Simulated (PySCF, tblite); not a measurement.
# C₃H₇NO₂: geometry, infrared bands, NMR shifts, spin-spin couplings, electronic excitations and core binding energies, part 2 of 2

tblite 0.8.0 and PySCF 2.14.0. Atoms count from 0.

## Step 7: Ultraviolet spectrum: B3LYP/def2-SVPD

What the job is given:

```
{"job": {"kind": "uv", "xc": "B3LYP", "basis": "def2-SVPD", "ip": true}, "charge": 0, "multiplicity": 1}
C     -0.987705    -0.951638    -0.055002
C     -0.213165     0.299432    -0.421515
C      1.288032     0.090454    -0.475374
N     -0.507668     1.363635     0.610284
O     -1.022649     2.385428     0.223033
O     -0.202922     1.114290     1.753798
H     -0.660917    -1.327860     0.924629
H     -2.068816    -0.754558    -0.015924
H     -0.807654    -1.729481    -0.810609
H     -0.585425     0.736993    -1.356628
H      1.526894    -0.662036    -1.240255
H      1.658169    -0.264078     0.496973
H      1.810855     1.022270    -0.735359
```

With the program's defaults for keys left out, this is: TDDFT B3LYP/def2-SVPD, vertical, gas phase, core orbitals frozen in the response.

Output:

```text
coarse grid: 10832 points
cycle   1  E = -323.1172749433  dE =  9.756e-01  |g| = 1.156e+00  |ddm| = 4.995e+00
cycle   2  E = -322.5307568813  dE =  5.865e-01  |g| = 2.199e+00  |ddm| = 3.105e+00
cycle   3  E = -323.3622822811  dE = -8.315e-01  |g| = 1.281e-01  |ddm| = 2.139e+00
cycle   4  E = -323.3634328616  dE = -1.151e-03  |g| = 1.169e-01  |ddm| = 2.612e-01
cycle   5  E = -323.3655517369  dE = -2.119e-03  |g| = 6.570e-02  |ddm| = 1.437e-01
cycle   6  E = -323.3663999175  dE = -8.482e-04  |g| = 7.615e-03  |ddm| = 5.818e-02
cycle   7  E = -323.3664115177  dE = -1.160e-05  |g| = 2.137e-03  |ddm| = 1.066e-02
cycle   8  E = -323.3664124450  dE = -9.273e-07  |g| = 4.545e-04  |ddm| = 2.831e-03
final grid: 104640 points
cycle   9  E = -323.4320948029  dE = -3.266e-05  |g| = 6.128e-03  |ddm| = 9.619e-02
cycle  10  E = -323.4320816154  dE =  1.319e-05  |g| = 1.029e-02  |ddm| = 1.767e-02
cycle  11  E = -323.4321028416  dE = -2.123e-05  |g| = 1.291e-03  |ddm| = 1.054e-02
cycle  12  E = -323.4321031680  dE = -3.264e-07  |g| = 1.992e-04  |ddm| = 1.366e-03
cycle  13  E = -323.4321031706  dE = -2.655e-09  |g| = 1.738e-04  |ddm| = 3.704e-04
cycle  14  E = -323.4321031759  dE = -5.211e-09  |g| = 6.041e-05  |ddm| = 1.776e-04
cycle  15  E = -323.4321031766  dE = -7.201e-10  |g| = 1.299e-05  |ddm| = 6.914e-05
converged SCF energy = -323.4321031766

Static polarisability (au): isotropic 55.090, principal 50.460 54.458 60.353

Singlet excitations
state   eV       nm        f      main configurations
  1   4.3229    286.8   0.00016   H->L 0.96
  2   4.5855    270.4   0.00013   H-1->L 0.96
  3   7.0427    176.0   0.02180   H-3->L 0.81, H-2->L 0.15
  4   7.0532    175.8   0.09711   H-2->L 0.69, H-3->L 0.18
  5   7.2889    170.1   0.04026   H-4->L 0.92
  6   7.8118    158.7   0.01240   H->L+1 0.97
  7   7.9935    155.1   0.00607   H-1->L+1 0.98
  8   8.2312    150.6   0.02082   H-5->L 0.97
  9   8.4155    147.3   0.00005   H-2->L+1 0.97
 10   8.5031    145.8   0.00707   H-6->L 0.97

Triplet excitations (Tamm-Dancoff, eV): 3.7765 3.7949 4.0498 6.9624
Vertical ionisation energy (delta-SCF) = 10.9711 eV
Vertical electron affinity (delta-SCF) = -0.3546 eV
```

Run time: 5.1 min. Hardware: 1 thread, shared host.

Frontier orbitals and where they lie:

```
orbital      eV                      atoms
 HOMO−3  -10.34  C1 22 %, C0 17 %, C2 16 %
 HOMO−2   -9.02  O5 44 %, O4 41 %, N3 13 %
 HOMO−1   -8.61  O5 57 %, O4 14 %, N3 13 %
   HOMO   -8.43   O4 63 %, O5 21 %, N3 5 %
   LUMO   -2.15  N3 38 %, O4 29 %, O5 27 %
 LUMO+1    0.19  C2 18 %, C0 18 %, H8 10 %
 LUMO+2    1.03  C2 14 %, C0 14 %, H7 12 %
```

With each of the 10 states as a Gaussian band of 0.4 eV half-width at 1/e, the curve within the window shown has maxima at 175 nm (ε 6,100), 153 nm (ε 1,400) L/(mol cm). Beyond the last state computed it falls off for lack of states. The curve at chosen wavelengths:

(nm, ε (L/mol/cm)): (141, 278), (149, 1249), (156, 1384), (164, 2395), (172, 5708), (179, 5150), (187, 1750), (195, 258), (202, 28), (210, 1), (218, 0), (225, 0), (233, 0), (241, 1), (249, 2), (256, 5), (264, 8), (272, 10), (279, 11), (287, 10), (295, 8), (302, 6), (310, 4), (318, 2), (325, 1), (333, 1)

Further results of this job:

```
           property  computed
  dipole moment (D)      3.87
polarisability (Å³)      8.16
 HOMO–LUMO gap (eV)      6.28
      −ε(HOMO) (eV)      8.43
```

## Step 8: Shielding tensors: wB97X-D/pcSseg-2

Settings changed since step 7:

```diff
@@ -1,2 +1,2 @@
-{"job": {"kind": "uv", "xc": "B3LYP", "basis": "def2-SVPD", "ip": true}, "charge": 0, "multiplicity": 1}
+{"job": {"kind": "nmr", "xc": "wB97X-D", "basis": "pcSseg-2", "pop": false}, "charge": 0, "multiplicity": 1}
 C     -0.987705    -0.951638    -0.055002
```

With the program's defaults for keys left out, this is: GIAO wB97X-D/pcSseg-2 NMR shielding, non-relativistic, gas phase.

Output:

```text
coarse grid: 10832 points
cycle   1  E = -323.4084691918  dE =  1.171e+00  |g| = 1.219e+00  |ddm| = 2.390e+00
cycle   2  E = -323.1547137764  dE =  2.538e-01  |g| = 1.834e+00  |ddm| = 1.471e+00
cycle   3  E = -323.6715669612  dE = -5.169e-01  |g| = 7.103e-02  |ddm| = 8.747e-01
cycle   4  E = -323.6723789669  dE = -8.120e-04  |g| = 3.300e-02  |ddm| = 5.916e-02
cycle   5  E = -323.6725873026  dE = -2.083e-04  |g| = 1.321e-02  |ddm| = 2.809e-02
cycle   6  E = -323.6726124178  dE = -2.512e-05  |g| = 7.624e-03  |ddm| = 9.889e-03
cycle   7  E = -323.6726235270  dE = -1.111e-05  |g| = 1.586e-03  |ddm| = 4.620e-03
cycle   8  E = -323.6726242951  dE = -7.681e-07  |g| = 4.530e-04  |ddm| = 1.938e-03
final grid: 104640 points
cycle   9  E = -323.6715525470  dE = -2.033e-04  |g| = 6.329e-03  |ddm| = 5.761e-02
cycle  10  E = -323.6715547586  dE = -2.212e-06  |g| = 6.072e-03  |ddm| = 9.465e-03
cycle  11  E = -323.6715616576  dE = -6.899e-06  |g| = 1.346e-03  |ddm| = 3.933e-03
cycle  12  E = -323.6715619174  dE = -2.598e-07  |g| = 5.016e-04  |ddm| = 8.260e-04
cycle  13  E = -323.6715619635  dE = -4.611e-08  |g| = 6.886e-05  |ddm| = 4.183e-04
cycle  14  E = -323.6715619647  dE = -1.276e-09  |g| = 3.283e-05  |ddm| = 1.117e-04
cycle  15  E = -323.6715619650  dE = -2.854e-10  |g| = 2.152e-05  |ddm| = 4.205e-05
converged SCF energy = -323.6715619650

GIAO shielding tensors (ppm)
atom      isotropic    diamagn.    paramagn.     s11        s22        s33       span
  0 C      161.445     243.224     -81.780    146.586    153.484    184.265     37.679
  1 C       99.821     245.355    -145.535     67.983     70.852    160.627     92.644
  2 C      161.309     243.208     -81.900    146.511    153.016    184.399     37.888
  3 N     -181.482     308.967    -490.449   -302.569   -292.151     50.273    352.842
  4 O     -345.209     392.197    -737.407   -729.837   -429.772    123.981    853.818
  5 O     -306.796     395.190    -701.987   -674.346   -445.037    198.994    873.340
  6 H       29.594      30.493      -0.899     26.215     28.503     34.064      7.849
  7 H       29.906      29.105       0.801     25.908     27.701     36.108     10.200
  8 H       30.358      30.022       0.336     26.821     28.295     35.958      9.137
  9 H       26.897      31.216      -4.319     25.173     25.613     29.905      4.732
 10 H       30.348      30.005       0.343     26.817     28.285     35.941      9.123
 11 H       29.624      30.490      -0.866     26.222     28.567     34.084      7.861
 12 H       29.888      29.083       0.804     25.874     27.718     36.071     10.197
```

Run time: 2.2 min. Hardware: 1 thread, shared host.

This run: δ C1 84.6, C0 23.0, N3 441.5, O4 652.8, H9 4.46, H6 1.40 ppm (means over like atoms).

## Step 9: Core holes by ΔSCF: SCAN, X2C

Settings changed since step 8:

```diff
@@ -1,2 +1,2 @@
-{"job": {"kind": "nmr", "xc": "wB97X-D", "basis": "pcSseg-2", "pop": false}, "charge": 0, "multiplicity": 1}
+{"job": {"kind": "xps"}, "charge": 0, "multiplicity": 1}
 C     -0.987705    -0.951638    -0.055002
```

Level: delta-SCF UKS SCAN, pcX-2 on the ionised atom, pcseg-1 elsewhere, spin-free X2C.

Output:

```text
ground state, core basis on atom 0 (C), 150 functions
  cycle   1  E = -323.41687227  |g| = 1.06e+00
  cycle   2  E = -322.83755787  |g| = 2.11e+00
  cycle   3  E = -323.62743143  |g| = 1.72e-01
  cycle   4  E = -323.63206399  |g| = 1.15e-01
  cycle   5  E = -323.63303526  |g| = 9.79e-02
  cycle   6  E = -323.63498178  |g| = 1.66e-02
  cycle   7  E = -323.63503980  |g| = 4.47e-03
  cycle   8  E = -323.63504393  |g| = 8.27e-04
  cycle   9  E = -323.63504445  |g| = 3.14e-04
  E(ground) = -323.65254846 Eh
hole in C 1s of atom 0
  cycle   1  E = -312.37087569  |g| = 1.50e+00
  cycle   2  E = -311.72416087  |g| = 1.80e+00
  cycle   3  E = -312.84172074  |g| = 4.54e-01
  cycle   4  E = -312.69277609  |g| = 7.38e-01
  cycle   5  E = -312.92027724  |g| = 1.23e-01
  cycle   6  E = -312.92492570  |g| = 6.56e-02
  cycle   7  E = -312.92635404  |g| = 2.48e-02
  cycle   8  E = -312.92659254  |g| = 5.96e-03
  cycle   9  E = -312.92660956  |g| = 2.27e-03
  cycle  10  E = -312.92661213  |g| = 8.62e-04
  cycle  11  E = -312.92661214  |g| = 3.76e-04
  E(ion) = -312.94341197 Eh   <S^2> = 0.7674   hole on atom = 1.000   binding energy = 291.410 eV
ground state, core basis on atom 1 (C), 150 functions
  cycle   1  E = -323.63846243  |g| = 6.01e-02
  cycle   2  E = -323.63837766  |g| = 3.06e-02
  cycle   3  E = -323.63839221  |g| = 3.09e-02
  cycle   4  E = -323.63853138  |g| = 1.63e-02
  cycle   5  E = -323.63858218  |g| = 4.80e-03
  cycle   6  E = -323.63858773  |g| = 5.13e-04
  cycle   7  E = -323.63858724  |g| = 8.58e-05
  E(ground) = -323.65650838 Eh
hole in C 1s of atom 1
  cycle   1  E = -312.32185677  |g| = 1.52e+00
  cycle   2  E = -310.70492408  |g| = 2.43e+00
  cycle   3  E = -312.69352682  |g| = 7.25e-01
  cycle   4  E = -312.80861439  |g| = 4.84e-01
  cycle   5  E = -312.88133929  |g| = 1.60e-01
  cycle   6  E = -312.87891468  |g| = 1.76e-01
  cycle   7  E = -312.89168142  |g| = 2.28e-02
  cycle   8  E = -312.89190986  |g| = 5.51e-03
  cycle   9  E = -312.89193163  |g| = 2.19e-03
  cycle  10  E = -312.89193576  |g| = 1.36e-03
  cycle  11  E = -312.89193887  |g| = 4.27e-04
  E(ion) = -312.90967416 Eh   <S^2> = 0.7752   hole on atom = 1.000   binding energy = 292.436 eV
ground state, core basis on atom 3 (N), 150 functions
  cycle   1  E = -323.65918832  |g| = 7.73e-02
  cycle   2  E = -323.65903342  |g| = 4.05e-02
  cycle   3  E = -323.65886611  |g| = 5.20e-02
  cycle   4  E = -323.65934236  |g| = 7.28e-03
  cycle   5  E = -323.65935177  |g| = 3.07e-03
  cycle   6  E = -323.65935197  |g| = 1.70e-03
  cycle   7  E = -323.65935256  |g| = 8.95e-05
  E(ground) = -323.67483843 Eh
hole in N 1s of atom 3
  cycle   1  E = -307.84383104  |g| = 1.87e+00
  cycle   2  E = -305.21888165  |g| = 2.87e+00
  cycle   3  E = -308.28904757  |g| = 6.92e-01
  cycle   4  E = -308.36623163  |g| = 5.95e-01
  cycle   5  E = -308.29284822  |g| = 7.28e-01
  cycle   6  E = -308.50583005  |g| = 2.47e-01
  cycle   7  E = -308.53215384  |g| = 4.67e-02
  cycle   8  E = -308.53300108  |g| = 1.45e-02
  cycle   9  E = -308.53309733  |g| = 3.82e-03
  cycle  10  E = -308.53310515  |g| = 9.25e-04
  cycle  11  E = -308.53310580  |g| = 4.62e-04
  E(ion) = -308.54638767 Eh   <S^2> = 0.7740   hole on atom = 1.000   binding energy = 411.666 eV
ground state, core basis on atom 4 (O), 150 functions
  cycle   1  E = -323.66559760  |g| = 1.12e-01
  cycle   2  E = -323.65486777  |g| = 2.42e-01
  cycle   3  E = -323.66501819  |g| = 8.38e-02
  cycle   4  E = -323.66615498  |g| = 3.98e-02
  cycle   5  E = -323.66644858  |g| = 1.46e-03
  cycle   6  E = -323.66644946  |g| = 5.46e-04
  cycle   7  E = -323.66644977  |g| = 2.68e-04
  E(ground) = -323.68227567 Eh
hole in O 1s of atom 4
  cycle   1  E = -303.03297341  |g| = 2.22e+00
  cycle   2  E = -301.34339827  |g| = 2.88e+00
  cycle   3  E = -303.16955046  |g| = 1.30e+00
  cycle   4  E = -303.65962347  |g| = 7.27e-01
  cycle   5  E = -303.85449108  |g| = 1.40e-01
  cycle   6  E = -303.86019273  |g| = 7.33e-02
  cycle   7  E = -303.86287310  |g| = 1.53e-02
  cycle   8  E = -303.86294848  |g| = 8.31e-03
  cycle   9  E = -303.86298385  |g| = 1.73e-03
  cycle  10  E = -303.86298853  |g| = 9.11e-04
  cycle  11  E = -303.86298815  |g| = 5.84e-04
  cycle  12  E = -303.86299004  |g| = 2.33e-04
  E(ion) = -303.87848951 Eh   <S^2> = 0.7713   hole on atom = 1.000   binding energy = 538.888 eV
```

Wall time 54 s (1 thread, shared host).

Binding energies by hole, beside the orbital energy of the ground state; the difference holds orbital relaxation and, for a density functional, its self-interaction error:

```
     hole  stands for         environment  ΔSCF (eV)  −ε (eV)   ⟨S²⟩
C1s on C0      C0, C2       methyl carbon     291.41    274.2  0.767
C1s on C1          C1  sp3 CH bonded to N     292.44    275.6  0.775
N1s on N3          N3      nitro nitrogen     411.67    392.2  0.774
O1s on O4      O4, O5  oxygen bonded to N     538.89    517.4  0.771
```

Each hole run stands for the others of its class of like atoms.

## Step 10: Comparing the runs: NMR shifts

Shifts (ppm), means over like atoms, with basis size and wall time:

```
             run    C1    C0    H9    H6     N3     O4  functions     time
   PBE0/pcSseg-1  80.2  22.5  4.16  1.45  428.6  659.9        137     24 s
wB97X-D/pcSseg-2  84.6  23.0  4.46  1.40  441.5  652.8        314  2.2 min
        measured  78.8  20.8  4.44  1.53      –      –          –        –
```

Measured: solution, not stated per compound (mostly CDCl3 or CCl4); Pretsch, Buehlmann, Badertscher, Structure Determination of Organic Compounds, 4th ed. (2009).

## Step 11: What came out

What follows sums up all 2 parts.

| quantity | value |
| --- | --- |
| strongest single infrared mode (GFN2-xTB) | 1706 cm⁻¹, 444 km/mol |
| zero-point energy (GFN2-xTB) | 65.9 kcal/mol |
| point group | Cs |
| rotational constants (main isotopes) | 5.19, 2.93, 2.74 GHz |
| ¹³C shifts against TMS (PBE0/pcSseg-1, means over atoms taken as alike) | 80.2, 22.5 ppm |
| ¹H shifts against TMS (PBE0/pcSseg-1, means over atoms taken as alike) | 4.16, 1.45 ppm |
| ¹⁵N shifts against NH3 (PBE0/pcSseg-1) | 428.6 ppm |
| ¹⁷O shifts against H2O (PBE0/pcSseg-1, means over atoms taken as alike) | 659.9 ppm |
| measured, and computed on the same scale | C1 δ 78.8, 80.2; C0 δ 20.8, 22.5; H9 δ 4.44, 4.16; H6 δ 1.53, 1.45 ppm |
| largest coupling of the table (B3LYP/pcJ-1) | ¹J(C,H) C1–H9, 153.2 Hz |
| lowest singlet (B3LYP/def2-SVPD) | 4.32 eV (287 nm), f = 0.000 |
| brightest single state of those computed | state 4, 7.05 eV, f = 0.097 |
| lowest triplet | 3.78 eV |
| vertical ionisation energy (ΔSCF) | 10.97 eV |
| vertical electron affinity (ΔSCF) | -0.35 eV (unbound: the value hangs on the basis) |
| C1s binding energies, SCAN/pcX-2 | C1 292.44, C0 291.41 eV |
| N1s binding energies, SCAN/pcX-2 | N3 411.67 eV |
| O1s binding energies, SCAN/pcX-2 | O4 538.89 eV |
| range of the shift of N3 | 428.6 to 441.5 ppm |

**Reading.** Relaxing lowered the energy by 0.102 eV in 33 steps; the close pair that moved most is N3–O5, from 1.244 to 1.206 Å (GFN2-xTB). No mode is imaginary among the 33: a minimum at this level. The strongest single mode, at 1706 cm⁻¹, moves mainly N3. Unscaled tight-binding wavenumbers are off by several per cent, some by more. Its intensities can rank the bands wrongly. The optimisation took 4 steps and gained 0.035 eV; among the close pairs (by a distance rule), C1–N3 changed most, from 1.486 to 1.511 Å (PBE0/def2-SVP). The most deshielded carbon is C1 (sp3 CH bonded to N), at 80.2 ppm: pulled downfield by the heteroatom. Against the measured ¹³C shifts the unscaled results are off by 1.6 ppm on average (signed mean +1.6, 2 signals). Against the measured ¹H shifts the unscaled results are off by 0.18 ppm on average (signed mean -0.18, 2 signals). Vibration, temperature and solvent are missing from the calculation, and it holds one conformer, so part of the miss against the measured shifts is not the functional's. Couplings across rotatable bonds belong to this one conformer; where others are populated, the observed values are averages. The lowest singlet, at 4.32 eV, is HOMO→LUMO 0.96 and is dark; of the 10 states computed, the strongest absorption comes from states 3 to 4 together at 7.05 eV. The lowest triplet lies 0.55 eV below the lowest singlet (triplets in Tamm-Dancoff, singlets in full TDDFT). ΔSCF puts the ionisation energy at 10.97 eV, 2.54 eV above −ε(HOMO). The C1s levels kept as sound span 1.03 eV, from C0 (methyl carbon) up to C1 (sp3 CH bonded to N).
